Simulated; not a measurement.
# H4N2Si: composite energy at a relaxed geometry in Python

Wanted for H4N2Si: a composite energy at a relaxed geometry. SMILES: N[Si]N.

Computed with an electronic-structure code, driven from Python. The levels of theory stand in the script.

### 1 Starting point

Bond lengths: N1–Si2 1.628 Å, Si2–N3 1.664 Å, N1–H4 0.989 Å, N1–H5 1.010 Å, N3–H6 1.036 Å, N3–H7 1.066 Å. Angles: N1–Si2–N3 91.8°, Si2–N1–H4 113.0°, Si2–N1–H5 111.8°, H4–N1–H5 102.6°, Si2–N3–H6 109.9°, Si2–N3–H7 112.4°, H6–N3–H7 102.9°.

h4n2si.xyz, read by the script:

```xyz
7

N    -0.97570    0.41780   -0.50390
Si   -0.19700   -1.00880   -0.41070
N     0.99830   -0.35360    0.54370
H    -1.93250    0.32100   -0.73550
H    -1.01180    0.88460    0.39110
H     1.27060    0.57640    0.17830
H     1.90940   -0.90540    0.49130
```

### 2 The code

composite.py

```python
import itertools

import dft as az
from ase.data import atomic_numbers, covalent_radii
import numpy as np

geometry = az.Crystal.molecule_from_extxyz("h4n2si.xyz")

model = geometry.calculation()
model = model.basis(gaussian="def2-SVP").functional("pbe0")
symbols = [site.symbol for site in geometry.cartesian_sites]
start = np.array([site.position_ang for site in geometry.cartesian_sites], dtype=float)
report = model.relax(force_tolerance=0.01).run().report
end = np.array(report["positions_ang"])
radius = [covalent_radii[atomic_numbers[s]] for s in symbols]
span = lambda where, i, j: np.linalg.norm(where[i] - where[j])
bonded = [(i, j) for i, j in itertools.combinations(range(len(symbols)), 2) if min(span(start, i, j), span(end, i, j)) < 1.2 * (radius[i] + radius[j])]
print("pair        before    after (A)")
for i, j in bonded:
    print(f"{symbols[i]}{i}-{symbols[j]}{j}".ljust(10), f"{span(start, i, j):8.4f} {span(end, i, j):8.4f}")

minimum = az.Crystal.molecule()
for symbol, place in zip(symbols, end):
    minimum = minimum.atom(symbol, place.tolist())
at_minimum = minimum.calculation()
level = lambda method, basis: at_minimum.basis(gaussian=basis).correlation(method).run().report
small, large, cluster = level("mp2", "cc-pVDZ"), level("mp2", "cc-pVTZ"), level("ccsd_t", "cc-pVDZ")
corr = lambda each: (each["free_energy_ev"] - each["reference_energy_ev"]) / 27.211386246
mp2_limit = (27 * corr(large) - 8 * corr(small)) / 19
pieces = {"HF / cc-pVTZ": large["reference_energy_ev"] / 27.211386246, "MP2 correlation, DZ-TZ limit": mp2_limit, "CCSD(T) - MP2 / cc-pVDZ": corr(cluster) - corr(small)}
for name, value in pieces.items():
    print(f"{name:32s} {value:14.6f} Ha")
print(f"{'sum':32s} {sum(pieces.values()):14.6f} Ha")
print("T1 diagnostic", round(cluster["correlation"]["coupled_cluster"]["t1_diagnostic"], 4))
```

### 3 The input behind the calls

The engine receives this input (first run):

```yaml
crystal:
  periodic: [false, false, false]
  atoms:
    - { symbol: "N", position_ang: [-0.9757, 0.4178, -0.5039] }
    - { symbol: Si, position_ang: [-0.197, -1.0088, -0.4107] }
    - { symbol: "N", position_ang: [0.9983, -0.3536, 0.5437] }
    - { symbol: H, position_ang: [-1.9325, 0.321, -0.7355] }
    - { symbol: H, position_ang: [-1.0118, 0.8846, 0.3911] }
    - { symbol: H, position_ang: [1.2706, 0.5764, 0.1783] }
    - { symbol: H, position_ang: [1.9094, -0.9054, 0.4913] }
basis:
  gaussian:
    orbitals: def2-SVP
hamiltonian:
  xc: pbe0
relax:
  f_tol: 0.01
```

### 4 The run

The run is started by

```sh
$ python composite.py
```

Log:

```text
pair        before    after (A)
N0-Si1       1.6280   1.7282
N0-H3        0.9892   1.0133
N0-H4        1.0101   1.0161
Si1-N2       1.6640   1.7282
N2-H5        1.0356   1.0161
N2-H6        1.0665   1.0133
HF / cc-pVTZ                        -400.253849 Ha
MP2 correlation, DZ-TZ limit          -0.581398 Ha
CCSD(T) - MP2 / cc-pVDZ               -0.045239 Ha
sum                                 -400.880487 Ha
T1 diagnostic 0.0145
```

Wall time 26 s (1 thread of Arm Neoverse V1, shared host); peak memory 0.3 GiB.

### 5 The relaxation of run 0, step by step

Relaxation path:

| step | energy from step 1 (eV) | largest force component (eV/Å) |
| --- | --- | --- |
| 1 | 0.0000 | 4.9389 |
| 2 | -0.6448 | 1.9000 |
| 3 | -0.8056 | 0.7593 |
| 4 | -0.8908 | 0.8656 |
| 5 | -0.9753 | 0.1780 |
| 6 | -0.9517 | 0.4068 |
| 7 | -0.9875 | 0.1199 |
| 8 | -0.9918 | 0.0157 |
| 9 | -0.9919 | 0.0423 |
| 10 | -0.9920 | 0.0037 |

Step 1 is the start. Step 6 was tried and not accepted.

Before: Bond lengths: N1–Si2 1.628 Å, Si2–N3 1.664 Å, N1–H4 0.989 Å, N1–H5 1.010 Å, N3–H6 1.036 Å, N3–H7 1.066 Å. Angles: N1–Si2–N3 91.8°, Si2–N1–H4 113.0°, Si2–N1–H5 111.8°, H4–N1–H5 102.6°, Si2–N3–H6 109.9°, Si2–N3–H7 112.4°, H6–N3–H7 102.9°.

After: Bond lengths: N1–Si2 1.728 Å, Si2–N3 1.728 Å, N1–H4 1.013 Å, N1–H5 1.016 Å, N3–H6 1.016 Å, N3–H7 1.013 Å. Angles: N1–Si2–N3 100.1°, Si2–N1–H4 120.3°, Si2–N1–H5 128.1°, H4–N1–H5 111.6°, Si2–N3–H6 128.1°, Si2–N3–H7 120.3°, H6–N3–H7 111.6°.

Run 0 is this relaxation; the runs after it count from 1.

### 6 The engine's runs

From the records of these 3 runs:

| run | basis | method | energy (eV) | iterations in all | CPU time (s) |
| --- | --- | --- | --- | --- | --- |
| 1 | cc-pVDZ | mp2 | -10901.4558 | 11 | 0.56 |
| 2 | cc-pVTZ | mp2 | -10906.0551 | 12 | 2.4 |
| 3 | cc-pVDZ | ccsd_t | -10902.6868 | 17 | 2 |

### 7 Summary of results

| quantity | value |
| --- | --- |
| T1 diagnostic | 0.0145 |
| composite energy | -400.880487 Ha |
| runs compared | 3 |

What this shows: All 3 runs converged, in 11 to 17 cycles. A T1 diagnostic under about 0.02 supports a single-reference treatment, as here. Run 0: The relaxation took 8 moves; the largest shift is 0.520 Å, of atom 6 (H). The sum leaves out core correlation, relativity, the Hartree-Fock basis error and zero-point energy; a DZ-TZ extrapolation is rough. Inner cores stay frozen, so this is valence correlation. For Al to Cl the sets with a tight d function, cc-pV(X+d)Z, are usual.
